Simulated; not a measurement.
# Molecular dynamics of C2H8N2O

Input file:

```yaml
crystal:
  periodic: [false, false, false]
  atoms:
    - { symbol: H, position_ang: [1.216, 0.0048, -0.0672] }
    - { symbol: C, position_ang: [0.3464, -1.0299, 0.282] }
    - { symbol: C, position_ang: [-0.8546, -0.2812, 0.1218] }
    - { symbol: "N", position_ang: [-1.8819, -0.7788, -0.5989] }
    - { symbol: O, position_ang: [-0.9522, 0.924, 0.5274] }
    - { symbol: H, position_ang: [0.243, 1.3776, 0.4282] }
    - { symbol: "N", position_ang: [1.5192, 1.3125, 0.0308] }
    - { symbol: H, position_ang: [0.3809, -1.9773, -0.2389] }
    - { symbol: H, position_ang: [0.6998, -1.1038, 1.302] }
    - { symbol: H, position_ang: [-1.8619, -1.7209, -0.9439] }
    - { symbol: H, position_ang: [-2.6643, -0.1876, -0.8212] }
    - { symbol: H, position_ang: [2.1372, 1.5929, 0.7748] }
    - { symbol: H, position_ang: [1.6723, 1.8675, -0.7967] }
magnetization:
  spin_polarized: true
basis:
  gaussian: { orbitals: "6-31G" }
hamiltonian:
  xc: pbe
  dispersion: d4
md:
  timestep: 0.5
  n_steps: 150
  ensemble: nve
  temperature: 100.0
  initial_velocities: maxwell_boltzmann
  seed: 781459
```

Launched with:

```bash
$ dft run input.yaml --threads 1 --pin off --max-ram 2048MiB --backend cpu --events-out ev --progress --plain --runs-dir out
```

It starts from a rough guess of a transition structure, not a stationary point.

Output, in part (step lines, the closing report, with atoms numbered from 0):

```
md step     0: t =     0.00 fs  T =   100.0 K  F+E_penalty+E_count = -7220.00154889 eV  E_kin = 0.142186 eV  conserved = -7219.85936290 eV  (27 SCF iters)
md step     1: t =     0.50 fs  T =   103.3 K  F+E_penalty+E_count = -7220.00631385 eV  E_kin = 0.146946 eV  conserved = -7219.85936741 eV  (31 SCF iters)
md step     2: t =     1.00 fs  T =   112.5 K  F+E_penalty+E_count = -7220.01936751 eV  E_kin = 0.160014 eV  conserved = -7219.85935325 eV  (30 SCF iters)
md step     3: t =     1.50 fs  T =   127.7 K  F+E_penalty+E_count = -7220.04090938 eV  E_kin = 0.181568 eV  conserved = -7219.85934138 eV  (30 SCF iters)
md step     4: t =     2.00 fs  T =   148.9 K  F+E_penalty+E_count = -7220.07107614 eV  E_kin = 0.211720 eV  conserved = -7219.85935613 eV  (29 SCF iters)
md step     5: t =     2.50 fs  T =   176.0 K  F+E_penalty+E_count = -7220.10962556 eV  E_kin = 0.250228 eV  conserved = -7219.85939747 eV  (30 SCF iters)
md step     6: t =     3.00 fs  T =   208.6 K  F+E_penalty+E_count = -7220.15598234 eV  E_kin = 0.296532 eV  conserved = -7219.85945008 eV  (30 SCF iters)
md step     7: t =     3.50 fs  T =   246.1 K  F+E_penalty+E_count = -7220.20950499 eV  E_kin = 0.349972 eV  conserved = -7219.85953346 eV  (28 SCF iters)
[... lines left out ...]
Total energy: -7220.84011681 eV, -265.3609798316 hartree
Atom 0 at     1.011363    -0.800902     0.063929 Å, force    -1.504074    -1.710686     0.480251 eV/Å
Atom 1 at     0.057886    -1.380795     0.482338 Å, force     0.891886     0.901650     0.303066 eV/Å
Atom 2 at    -1.091624    -0.474378     0.145918 Å, force    -0.108624     0.206592    -0.157798 eV/Å
Atom 3 at    -2.060124    -0.839833    -0.759696 Å, force     0.284857    -0.770172    -0.185855 eV/Å
Atom 4 at    -1.126496     0.668251     0.665774 Å, force    -0.081803     0.862836     0.149305 eV/Å
Atom 5 at     1.386635     1.741406     0.245908 Å, force     0.742204     0.255203    -0.260326 eV/Å
Atom 6 at     2.291850     2.082899    -0.156014 Å, force    -0.738591     0.413950     0.430156 eV/Å
Atom 7 at    -0.143776    -2.432233     0.182518 Å, force     0.784597     0.336527    -0.111667 eV/Å
Atom 8 at     0.147113    -1.301875     1.604075 Å, force     0.122331    -0.341614    -0.742002 eV/Å
Atom 9 at    -2.176857    -1.752126    -1.213757 Å, force     0.322643     0.357268     0.297963 eV/Å
Atom 10 at    -2.680435    -0.095304    -1.029298 Å, force    -0.517455     0.275026    -0.095773 eV/Å
Atom 11 at     2.962385     2.347512     0.610558 Å, force    -0.791298    -0.041442    -1.115409 eV/Å
Atom 12 at     2.085105     2.831737    -0.867322 Å, force     0.593329    -0.745136     1.008088 eV/Å
Dipole moment:    -0.314523    -0.382939    -0.265413 e Å
```

The steps, from the saved trajectory:

```csv
time (fs),T (K),potential energy less start (eV),conserved less start (meV/atom)
0.0,100,0.000,0.00
2.5,176,-0.108,0.00
5.0,375,-0.392,-0.14
7.5,363,-0.372,0.16
10.0,690,-0.846,-0.56
12.5,455,-0.505,0.04
15.0,577,-0.681,-0.17
17.5,475,-0.534,-0.04
20.0,770,-0.959,-0.56
22.5,589,-0.696,0.01
25.0,672,-0.817,-0.23
27.5,563,-0.660,-0.10
30.0,669,-0.814,-0.33
32.5,718,-0.881,-0.21
35.0,678,-0.823,-0.06
37.5,617,-0.737,-0.08
40.0,674,-0.821,-0.39
42.5,664,-0.803,-0.04
45.0,790,-0.986,-0.31
47.5,596,-0.704,0.07
50.0,738,-0.913,-0.46
52.5,558,-0.649,0.13
55.0,886,-1.125,-0.58
57.5,505,-0.572,0.32
60.0,697,-0.856,-0.53
62.5,370,-0.382,0.18
65.0,714,-0.878,-0.42
67.5,502,-0.569,0.16
70.0,706,-0.868,-0.55
72.5,466,-0.519,0.11
75.0,687,-0.839,-0.34
```

The run went to its last step. The conserved energy stayed within 0.7 meV per atom of its start (net change -0.34 meV per atom), so the integration is sound. The system heated up, since it started high on the potential surface and ran downhill. A run of 0.075 ps of so small a system gives no equilibrium averages. The orbitals stay closed-shell, which can raise the energy where a bond breaks towards radicals; this wasn't checked here. Limits of this set-up: no polarisation functions.

The step under study would form O5–H6, H1–N7 and break H1–C2, H6–N7. These pairs go: O5–H6 1.28 → 2.76 Å, H1–N7 1.35 → 3.16 Å, H1–C2 1.40 → 1.19 Å, H6–N7 1.34 → 1.05 Å. In the last frame they stand as before the step (other bonds may differ from the relaxed reactants and products). It ends as C2H5NO + H3N. Pairs count as bonded within 1.25 times the sum of covalent radii (0.12 Å more for H–H).

Last frame:

```xyz
13
Properties=species:S:1:pos:R:3
H 1.011 -0.801 0.064
C 0.058 -1.381 0.482
C -1.092 -0.474 0.146
N -2.060 -0.840 -0.760
O -1.127 0.668 0.666
H 1.387 1.741 0.246
N 2.292 2.083 -0.156
H -0.144 -2.432 0.182
H 0.147 -1.302 1.604
H -2.177 -1.752 -1.214
H -2.680 -0.095 -1.029
H 2.962 2.348 0.611
H 2.085 2.832 -0.867
```

Run time: 8.8 min on 1 thread of Arm Neoverse V2, with other jobs on the host, peak memory 0.14 GiB.
